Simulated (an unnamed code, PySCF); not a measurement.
Isomers of C3H6O. All species are isolated molecules in the gas phase. One relaxed conformer stands for each flexible species; it need not be the lowest. Strings in code marks are SMILES.

Quantity: electronic energy of isomers of C3H6O relative to `CC(C)=O`, in kJ/mol.

Level 1: PBE-D3(BJ)/def2-TZVP // B3LYP-D3(BJ)/def2-TZVP (PySCF)
Level 2: frozen-core MP2/cc-pVTZ // B3LYP-D3(BJ)/def2-TZVP (unnamed code)
Level 3: B3LYP/6-31G* // B3LYP-D3(BJ)/def2-TZVP (PySCF)
Level 4: PBE/6-31G* // B3LYP-D3(BJ)/def2-TZVP (PySCF)

```
species                           level 1  level 2  level 3  level 4
--------------------------------  -------  -------  -------  -------
`OC1CC1` (H–O–C–C torsion 37°)        [?]      [?]    149.4    137.8
`C[C@@H]1CO1`                         [?]    115.4      [?]    111.0
`C/C=C/O` (C–C–O–H torsion 180°)     72.0     73.4     93.7     92.3
`C1COC1`                            129.8    131.6    131.9      [?]
`C/C=C\O` (C–C–O–H torsion 0°)       65.2     66.0     86.6     84.0
```

Task: Fill in the missing entries.

Result: 
- `OC1CC1` (H–O–C–C torsion 37°), level 1: 120.2
- `OC1CC1` (H–O–C–C torsion 37°), level 2: 116.5
- `C[C@@H]1CO1`, level 1: 114.1
- `C[C@@H]1CO1`, level 3: 123.8
- `C1COC1`, level 4: 123.9
